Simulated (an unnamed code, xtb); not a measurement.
One start relaxed at several levels (xtb for GFN2-xTB, else the unnamed code in def2-TZVP; correlated levels with the program's default frozen cores; the unnamed code runs restricted): SiF4, start shape: tetrahedral.

```xyz
5

Si     0.0000     0.0000     0.0000
F      0.5494     1.1645     1.2257
F     -0.2716     0.8449    -1.5404
F     -1.5172    -0.7546     0.5374
F      1.2394    -1.2548    -0.2229
```
Charge 0, spin multiplicity 1.

MP2 started from a stationary point reached with B3LYP (VWN5)/def2-TZVP. Bonds are judged by distance (1.2 times the sum of covalent radii, 1.32 for bridging hydrogen, 1.5 where pieces are held stiffly; atoms across a flat four-ring of two O, N, S or halogen bridges, and doubly bridged s-block atoms, are not joined).

```
level         first stationary point  lowering from it (kcal/mol)          final structure  point group  F–Si bonds (Å)  lowest mode (cm⁻¹)  rough cost (core-s, shared machine)
------------  ----------------------  ---------------------------  -----------------------  -----------  --------------  ------------------  -----------------------------------
GFN2-xTB                     minimum                          0.0  same bonds, tetrahedral           Td           1.566                 170                                    -
PBE                          minimum                          0.0  same bonds, tetrahedral           Td           1.581                 248                                   50
B3LYP (VWN5)                 minimum                          0.0  same bonds, tetrahedral           Td           1.568                 257                                   80
MP2                          minimum                          0.0  same bonds, tetrahedral           Td           1.566                 261       200 (from a pre-relaxed start)
```
